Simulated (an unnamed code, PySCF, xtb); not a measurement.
Pair of molecules: NH3 (SMILES N) (first 4 atoms) with NH3 (SMILES N); geometry from B3LYP-D3(BJ)/def2-TZVP.
(charge 0, multiplicity 1):
```xyz
8

N     -0.203    -0.036     0.251
H      0.020     0.132     1.231
H      0.613    -0.455    -0.181
H     -0.340     0.866    -0.191
N     -0.080     0.075     3.466
H     -0.903    -0.515     3.409
H      0.619    -0.427     4.001
H     -0.334     0.902     3.994
```

Counterpoise-corrected where a basis set is named; no monomer relaxation.

Run with the unnamed code with Gaussian orbitals; PySCF for the dispersion terms; xtb for the GFN methods. Each number belongs to the level named beside it.

Problem. Give the interaction energy at the level GFN2-xTB.

Solution. -111 meV

Problem. What interaction energy does revPBE-D4/def2-TZVPPD give?

Solution. -131 meV

Problem. What is the computed interaction energy (B97M-V/def2-TZVPPD)?

Solution. -135 meV
